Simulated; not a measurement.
A structure relaxed at B3LYP-D4/def2-SVP, charge 0, singlet:

```tsv
atom	x (Å)	y (Å)	z (Å)
C1	-0.9486	-0.5759	-0.2141
C2	-0.5175	0.3951	-1.1035
C3	0.1055	-0.6020	0.9507
C4	0.6808	0.9516	-0.5948
C5	-0.9931	-1.3880	0.8676
C6	1.0549	0.3562	0.6340
H7	1.2491	1.7457	-1.0912
H8	-1.5610	-2.1820	1.3638
H9	-1.0073	0.6862	-2.0330
H10	1.9371	0.6133	1.2207
```

Task: Give its formula and point group.

Result: the cluster C₆H₄. Point group C2v (tolerance 0.1 Å).

Task: Summarise the bond lengths by kind (pairs closer than 1.2 times the sum of covalent radii, bridged metal pairs left out).

Result: 7 × C–C 1.35 to 1.57 Å; 4 × C–H 1.09 to 1.10 Å.

The structure comes from a short search, and lower isomers may exist.

The B3LYP-D4/def2-SVP relaxation behind this (10 atoms in its input) took 17 s of wall time on 4 threads of Arm Neoverse N1. The host was shared with other jobs. The program was a development build.
